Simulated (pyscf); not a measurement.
Elementary routes open to [HB–NH₂]• in the gas phase (doublet surface):
A. HB=NH + H atom (H•) (H–N broken; none formed)
B. [H₂B–NH]• (H–N broken; B–H formed)

PySCF, gas phase, ωB97X-D3(BJ)/def2-SVP geometries. MP2 and CC: frozen core, UHF for open shells. ΔMP2 is the change of the MP2 total energy from the triple- to the quadruple-zeta basis.

**Question.** Rank the routes by free-energy barrier at 298 K, lowest first, for CCSD(T)/def2-TZVPP + ΔMP2(QZVPP) energies (ideal gas, 1 atm, RRHO with modes under 100 cm⁻¹ raised to 100, one conformer, R ln 2 for rigid chiral ones).

**Answer.** A (38.9 kcal/mol), B (41.1 kcal/mol)

Route A is the fastest of these, ahead of the next by 2.2 kcal/mol. The most stable products are those of B (ΔG = +6.4 kcal/mol), whose barrier is 2.2 kcal/mol higher: the kinetic and the thermodynamic product differ. At 1200 K A is still the fastest. Only these routes are compared; each barrier is that of the saddle found, and lower ones may exist. The CCSD(T) − MP2 part came from the unnamed code, without density fitting, on the same reference.
